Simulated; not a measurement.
A run for the program: R-CCSD(T)/aug-cc-pV(D+d)Z on CH5N (SMILES CN). Files ending in .json are basis or fitting sets from the Basis Set Exchange.

Input:
```yaml
crystal:
  periodic: [false, false, false]
  atoms:
    - {symbol: C, position_ang: [0.69705742, 0.26928960, 3.76714946]}
    - {symbol: N, position_ang: [-0.61893508, -0.28462421, 3.45847672]}
    - {symbol: H, position_ang: [1.24621761, -0.43784802, 4.39065678]}
    - {symbol: H, position_ang: [0.57333789, 1.18474933, 4.34766621]}
    - {symbol: H, position_ang: [1.32082599, 0.50485065, 2.89438380]}
    - {symbol: H, position_ang: [-0.54247203, -1.15035683, 2.93947760]}
    - {symbol: H, position_ang: [-1.16766660, 0.35707027, 2.90004961]}
basis:
  gaussian:
    orbitals: aug-cc-pV_D+d_Z.json
magnetization: {spin_polarized: false}
correlation: {method: ccsd_t, electrons: outside_noble_gas}
scf: {lower_state_search: off}
```

Program output:

```
WARN dft: RAYON_NUM_THREADS=1 ignored (pool sized by the plan → 1); use --threads N
Functional definition: HF
these checks for a lower state are left out or cut short: stability, starts, cluster_reference, orbital_swaps, neighbouring_geometries, increment
integrals: 0.10 GiB planned
885 factors; integrals over basis functions are off by at most 8.1e-4 eV
mean field: 0.15 GiB planned
mean field evaluation 1: about -2588.9520 eV, gradient 3.2e1 eV
mean field evaluation 2: about -2588.9521 eV, gradient 3.2e1 eV
mean field evaluation 4: about -2591.3364 eV, gradient 2.6e0 eV
mean field evaluation 8: about -2591.3607 eV, gradient 1.8e-4 eV
mean field -2591.36067095 eV, -95.2307481699 hartree, gradient 2.2e-6 eV, S^2 0.000000; 0 other end points of the search recorded, 0 dependent functions left out
2 core orbitals not correlated
reference -2591.36067095 eV, -95.2307481699 hartree; 7, 7 occupied and 82, 82 virtual orbitals, 885 factors
second order -9.32034887 eV of doubles, -0.00000000 eV of singles
coupled cluster: 0.30 GiB planned
cycle   1  -9.83419464 eV  change   -5.1e-1 eV  update   6.0e-2
cycle   2  -10.07906042 eV  change   -2.4e-1 eV  update   1.8e-2
cycle   3  -10.12022956 eV  change   -4.1e-2 eV  update   6.9e-3
cycle   4  -10.11960329 eV  change    6.3e-4 eV  update   1.8e-3
cycle   5  -10.11971519 eV  change   -1.1e-4 eV  update   6.5e-4
cycle   6  -10.11977503 eV  change   -6.0e-5 eV  update   2.3e-4
cycle   7  -10.11970319 eV  change    7.2e-5 eV  update   8.7e-5
cycle   8  -10.11969026 eV  change    1.3e-5 eV  update   3.5e-5
cycle   9  -10.11968958 eV  change    6.8e-7 eV  update   1.3e-5
perturbative correction -0.28961658 eV, -0.0106432129 hartree
Total energy: -2601.76997711 eV, -95.6132831156 hartree
Checks for a lower state left out: stability, starts, cluster_reference, orbital_swaps, neighbouring_geometries, increment
```

The calculation finished and met its thresholds.

Cost: around 3 core-seconds (rough).
